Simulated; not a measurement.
## How far each method lies from UCCSDT(Q) for HC–Ga–S, quintet

Geometry: that of the HC–Ga–S, triplet, kept fixed. The triplet lies 4.1 eV lower here.

```yaml
atoms:
  - { symbol: C, position_ang: [0.0000, -0.1122, 1.1694] }
  - { symbol: Ga, position_ang: [0.0000, -0.0491, -0.6802] }
  - { symbol: S, position_ang: [0.0000, -0.0489, -2.6894] }
  - { symbol: H, position_ang: [0.0000, 0.2103, 2.2003] }
```

Basis cc-pVDZ. Correlated methods freeze the noble-gas cores and the filled d shells of p-block atoms, which leaves 14 electrons in 44 orbitals. R marks a restricted (for open shells ROHF) determinant, U an unrestricted one. No spin–orbit coupling is included, and no scalar relativity.

Full CI isn't at hand for all of this; UCCSDT(Q) serves as the reference, and is uncertain by the last step of the cluster series or more.

Coupled cluster chose its determinant by a search with trial CCSD, here up to 0.13 eV above the lowest Hartree–Fock solution of its kind, and MP2 stands on that determinant too.

The UHF ⟨S²⟩ is 6.026. The ⟨S²⟩ of the determinant under UCCSD is 6.028. The T1 diagnostic (RCCSD) is 0.0547 and the largest doubles amplitude (RCCSD) is 0.046. The T1 diagnostic (UCCSD) is 0.0372.

From what is known of these methods and the diagnostics, rank them by the size of their error in total energy against UCCSDT(Q) in cc-pVDZ, smallest first (an estimate: the text doesn't fix the numbers).
A. UCCSD(T)
B. UCCSD
C. UMP2
D. UCCSDT

D (0.43 kcal/mol), A (1.41 kcal/mol), B (6.52 kcal/mol), C (31.94 kcal/mol).

All errors are against UCCSDT(Q) in cc-pVDZ. T1 is large (0.055) while the doubles stay small, which points to orbital relaxation. Within each family the higher level lies nearer, as is usual though not guaranteed.

Time and hardware: 114 timed runs behind this (inputs of 4 atoms; 2 unconverged or failed) lasted 1.8 s to 10 min of wall time each (median 20 s), on one thread of Arm Neoverse V1. For example: CCSD(T)/cc-pVDZ (13 runs), 7.5 s to 1.8 min each; CCSDT(Q)/cc-pVDZ (14 runs), 81 s to 10 min each. Launch command: `dft run in.yaml --threads 1 --pin off --events-out ev --progress --plain --max-ram 2393MiB`. The times give a sense of scale, and aren't a controlled comparison. The hosts were shared, so the times are rough. The program was a development build.
